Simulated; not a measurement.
**Rock-salt MgSe: LA phonon frequency at X by level of theory**

No measured value is used here.

| level (code) | value (cm⁻¹) | cell (Å³/atom) |
|---|---|---|
| LDA | 117 | 19.59 |
| PBE | 116 | 20.89 |
| r²SCAN | (withheld) | 20.48 |
| HSE06 | 125 | 20.40 |
| PBE0 | 125 | 20.42 |

Q: Fill in the missing entries.

A: 
- r²SCAN, value (cm⁻¹): 131

Each level is taken at its own relaxed cell. Cutoffs and k meshes differ between the levels. The program's density-functional and Hartree–Fock values are scalar-relativistic unless marked +SOC, with PAW data made under PBE.
